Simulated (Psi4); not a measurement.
# C2H3F3 (1,1,1-trifluoroethane) at PBE0/def2-TZVP (density fitting, sweep point 4)

We compute a single-point energy of C2H3F3 (1,1,1-trifluoroethane). 

The results are computed with Psi4 1.11.

## 1. The system as given

C2H3F3 has 8 atoms, charge 0, and is taken as a singlet. SMILES: `CC(F)(F)F`. The coordinates come from a PBE0-D4/def2-TZVP relaxation.

Bond lengths: C1–C2 1.497 Å, C2–F3 1.341 Å, C2–F4 1.341 Å, C2–F5 1.341 Å, C1–H6 1.089 Å, C1–H7 1.089 Å, C1–H8 1.089 Å. Some angles: C1–C2–F3 111.8°, C1–C2–F4 111.8°, C1–C2–F5 111.8°, F3–C2–F4 107.1°, F3–C2–F5 107.1°, F4–C2–F5 107.1°, C2–C1–H6 109.3°, C2–C1–H7 109.3°, C2–C1–H8 109.3°, H6–C1–H7 109.7°.

## 2. A single-point energy at PBE0/def2-TZVP (density fitting, sweep point 4)

calc.inp reads:

```
memory 1600 MB

molecule {
  0 1
  C     -0.615400    -0.141500     0.471500
  C      0.557600     0.109900    -0.423700
  F      1.692800    -0.382000     0.093900
  F      0.395200    -0.458200    -1.627700
  F      0.754200     1.420300    -0.629900
  H     -0.441600     0.335800     1.434900
  H     -0.738000    -1.214600     0.611200
  H     -1.512600     0.273100     0.014000
  units angstrom
  symmetry c1
}

set globals {
  basis def2-TZVP
  scf_type df
  guess huckel
}

energy_value, wavefunction = energy('pbe0', return_wfn=True)
```

Launch:

```bash
$ psi4 calc.inp calc.out -n 1
```

calc.out:

```text
Psi4 1.11 release

   => Loading Basis Set <=

    Name: DEF2-TZVP
    Role: ORBITAL
    Keyword: BASIS

         ---------------------------------------------------------
                                   SCF
                              RKS Reference
                        1 Threads,   1525 MiB Core
         ---------------------------------------------------------

  ==> Geometry <==

    Molecular point group: c1
    Full point group: C1

    Geometry (in Angstrom), charge = 0, multiplicity = 1:

       Center              X                  Y                   Z               Mass
    ------------   -----------------  -----------------  -----------------  -----------------
         C           -1.217532670457    -0.260894085997     0.929219907950    12.000000000000
         C           -0.044532670457    -0.009494085997     0.034019907950    12.000000000000
         F            1.090667329543    -0.501394085997     0.551619907950    18.998403162730
[... 4 lines of this table left out ...]
         H           -2.114732670457     0.153705914003     0.471719907950     1.007825032230

  Running in c1 symmetry.

  Rotational constants: A =      0.18404  B =      0.17390  C =      0.17389 [cm^-1]
  Rotational constants: A =   5517.24744  B =   5213.41965  C =   5213.21671 [MHz]
  Nuclear repulsion =  202.116392987853487

[... 128 lines left out ...]
                           Total Energy        Delta E     RMS |[F,P]|
[... 2 lines left out ...]
   @DF-RKS iter   2:  -375.62164400300014    3.54539e-01   1.34117e-02 ADIIS/DIIS
[... 1 line left out ...]
   @DF-RKS iter   4:  -377.34539970900329   -7.13240e-02   1.12901e-03 ADIIS/DIIS
[... 1 line left out ...]
   @DF-RKS iter   6:  -377.35636362148216   -2.81530e-04   3.10779e-05 DIIS
[... 1 line left out ...]
   @DF-RKS iter   8:  -377.35637544395456   -9.03841e-07   1.20829e-06 DIIS
[... 1 line left out ...]
  Energy and wave function converged.
[... 27 lines left out ...]
    Final Occupation by Irrep:
              A
    DOCC [    21 ]
    NA   [    21 ]
    NB   [    21 ]

  @DF-RKS Final Energy:  -377.35637546330065

   => Energetics <=

    Nuclear Repulsion Energy =            202.1163929878534873
    One-Electron Energy =                -923.9261343016005412
    Two-Electron Energy =                 377.0869798377948996
    DFT Exchange-Correlation Energy =     -32.6336139873484896
    Empirical Dispersion Energy =           0.0000000000000000
    VV10 Nonlocal Energy =                  0.0000000000000000
    Total Energy =                       -377.3563754633006511

Computation Completed

Properties will be evaluated at   0.000000,   0.000000,   0.000000 [a0]

Properties computed using the SCF density matrix

 Multipole Moments:

 ------------------------------------------------------------------------------------
     Multipole            Electronic (a.u.)      Nuclear  (a.u.)        Total (a.u.)
 ------------------------------------------------------------------------------------

 L = 1.  Multiply by 2.5417464519 to convert [e a0] to [Debye]
 Dipole X            :          4.4930065           -5.1944266           -0.7014200
 Dipole Y            :          0.9628884           -1.1129572           -0.1500689
 Dipole Z            :         -3.4289059            3.9643357            0.5354299
 Magnitude           :                                                    0.8950955

 ------------------------------------------------------------------------------------

	total time  =          9 seconds =       0.15 minutes

    Psi4 run time: 0:00:09.44
```

Run time: 11 s. Hardware: 1 thread of AMD EPYC 7B13 (Zen 3), shared host; peak memory 0.97 GiB.

## 3. Summary of results

At PBE0/def2-TZVP (density fitting, sweep point 4):

```
     quantity          value
 total energy  -377.35638 Eh
dipole moment         2.28 D
  HOMO energy      -10.92 eV
  LUMO energy        1.42 eV
HOMO–LUMO gap       12.34 eV
```
